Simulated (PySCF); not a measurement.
**P2 (diphosphorus) at CISD/STO-6G**

Aim: the energy change on altering one bond length of P2 (diphosphorus) at CISD/STO-6G, from 2 runs. 

The results are computed with PySCF 2.14.0.

21 further runs of the same task are left out: 10 that didn't finish, 11 set aside as unsound or not needed.

### Step 1. Starting point

The species is P2 (2 atoms), meant as a singlet with charge 0. SMILES: `P#P`. The bond length is the measured one.

Bond lengths: P1–P2 1.893 Å.

### Step 2. A single-point energy at CISD/STO-6G

File calc.py:

```python
from pyscf import gto, scf, ci

mol = gto.M(
    atom='''
P    0.000000   0.000000   0.000000
P    0.000000   0.000000   1.893400
''',
    basis='sto-6g',
    spin=0,
    verbose=4,
    max_memory=1860,
)

mf = scf.RHF(mol)
mf.conv_tol = 1e-10
mf.kernel()
if not mf.converged:
    mf = mf.newton().run(mf.mo_coeff, mf.mo_occ)

cisd = ci.CISD(mf, frozen=10)
cisd.kernel()
energy = cisd.e_tot
print('E(%s) = %.9f' % ('CISD', energy))
```

Run with:

```
$ OMP_NUM_THREADS=1 python calc.py
```

Standard output:

```text
PySCF version 2.14.0

[INPUT] num. atoms = 2
[INPUT] num. electrons = 30
[INPUT] charge = 0
[INPUT] spin (= nelec alpha-beta = 2S) = 0
[INPUT] symmetry False subgroup None
[INPUT] Mole.unit = angstrom
[INPUT] Symbol           X                Y                Z      unit          X                Y                Z       unit  Magmom
[INPUT]  1 P      0.000000000000   0.000000000000   0.000000000000 AA    0.000000000000   0.000000000000   0.000000000000 Bohr   0.0
[INPUT]  2 P      0.000000000000   0.000000000000   1.893400000000 AA    0.000000000000   0.000000000000   3.578007444251 Bohr   0.0

nuclear repulsion = 62.8841620666526
number of shells = 10
number of NR pGTOs = 108
number of NR cGTOs = 18
basis = sto-6g
ecp = {}

******** <class 'pyscf.scf.hf.RHF'> ********
method = RHF
initial guess = minao
damping factor = 0
level_shift factor = 0
DIIS = <class 'pyscf.scf.diis.CDIIS'>
diis_start_cycle = 1
diis_space = 8
diis_damp = 0
SCF conv_tol = 1e-10
SCF conv_tol_grad = None
SCF max_cycles = 50
direct_scf = True
direct_scf_tol = 1e-13
Set gradient conv threshold to 1e-05
Initial guess from minao.
init E= -678.713491016918
  HOMO = -0.231406987142407  LUMO = 0.0356900408652837  gap/eV = 7.26808
cycle= 1 E= -678.997387030241  delta_E= -0.284  |g|= 0.0407  |ddm|= 2.37
  HOMO = -0.21115818758266  LUMO = 0.233285590950517  gap/eV = 12.09393
cycle= 2 E= -678.997574481781  delta_E= -0.000187  |g|= 0.00284  |ddm|= 0.0339
  HOMO = -0.211860130014681  LUMO = 0.232790685775215  gap/eV = 12.09956
cycle= 3 E= -678.997577281203  delta_E= -2.8e-06  |g|= 0.000363  |ddm|= 0.0066
  HOMO = -0.211954350720118  LUMO = 0.232745699899058  gap/eV = 12.10090
cycle= 4 E= -678.997577355439  delta_E= -7.42e-08  |g|= 5.7e-06  |ddm|= 0.00129
  HOMO = -0.211955922603211  LUMO = 0.232744871632262  gap/eV = 12.10092
cycle= 5 E= -678.997577355454  delta_E= -1.53e-11  |g|= 9.57e-08  |ddm|= 1.78e-05
  HOMO = -0.211955940010231  LUMO = 0.232744860399789  gap/eV = 12.10093
Extra cycle  E= -678.997577355454  delta_E=    0  |g|= 1.3e-08  |ddm|= 1.58e-07
converged SCF energy = -678.997577355454

******** <class 'pyscf.ci.cisd.RCISD'> ********
CISD nocc = 5, nmo = 8
frozen orbitals 10
max_cycle = 50
direct = 0
conv_tol = 1e-09
max_cycle = 50
max_space = 12
lindep = 0
nroots = 1
Init t2, MP2 energy = -0.156508072126028
RCISD converged
E(RCISD) = -679.1283883466373  E_corr = -0.1308109911827587
E(CISD) = -679.128388347
```

Run time: 0.8 s. Hardware: 1 thread of Arm Neoverse V1, shared host; peak memory 0.1 GiB.

### Step 3. The distorted shape at the same level

File calc.py:

```python
from pyscf import gto, scf, ci

mol = gto.Mole()
mol.atom = [
    ('P', (0.000000, 0.000000, -2.272100)),
    ('P', (0.000000, 0.000000, 1.893400)),
]
mol.spin = 0
mol.verbose = 3
mol.max_memory = 1860
mol.basis = 'sto-6g'
mol.build()

myscf = scf.RHF(mol)
myscf.conv_tol = 1e-10
myscf.kernel()
if not myscf.converged:
    myscf = myscf.newton().run(myscf.mo_coeff, myscf.mo_occ)

cisd = ci.CISD(myscf, frozen=10)
cisd.kernel()
e_final = cisd.e_tot
print('E(%s) = %.9f' % ('CISD', e_final))
```

Run with:

```
$ OMP_NUM_THREADS=1 python calc.py
```

Standard output:

```text
converged SCF energy = -678.320974659103
E(RCISD) = -678.7357377337291  E_corr = -0.4147630746265107
E(CISD) = -678.735737734
```

It took 0.78 s on 1 thread of Arm Neoverse V1, shared host; peak memory 0.1 GiB.

### Step 4. What came out

At CISD/STO-6G, 10 core orbitals frozen:

| quantity | value |
| --- | --- |
| first shape: total energy | -679.12839 Eh |
| first shape: dipole moment (Hartree–Fock density) | 0.00 D |
| first shape: HOMO energy (Hartree–Fock orbitals) | -5.77 eV |
| first shape: LUMO energy (Hartree–Fock orbitals) | 6.33 eV |
| first shape: HOMO–LUMO gap (Hartree–Fock orbitals) | 12.10 eV |
| first shape: correlation energy (10 core orbitals frozen) | -130.8 mEh |
| distorted shape: total energy | -678.73574 Eh |
| distorted shape: dipole moment (Hartree–Fock density) | 0.00 D |
| distorted shape: HOMO energy (Hartree–Fock orbitals) | -0.53 eV |
| distorted shape: LUMO energy (Hartree–Fock orbitals) | 2.90 eV |
| distorted shape: HOMO–LUMO gap (Hartree–Fock orbitals) | 3.43 eV |
| distorted shape: correlation energy (10 core orbitals frozen) | -414.8 mEh |
| energy change with the P1–P2 bond stretched from 1.893 to 4.165 Å | 10.685 eV |

In words: One bond (distorted shape) is far stretched, which a spin-restricted single reference describes badly; a broken-symmetry solution may lie lower. With the P1–P2 bond stretched from 1.893 to 4.165 Å the energy rises by 10.68 eV (1031 kJ/mol). The first shape isn't relaxed at this level, so the change isn't measured from a minimum. A restricted reference can't describe the breaking bond well at this length. The minimal basis adds a large error of its own.
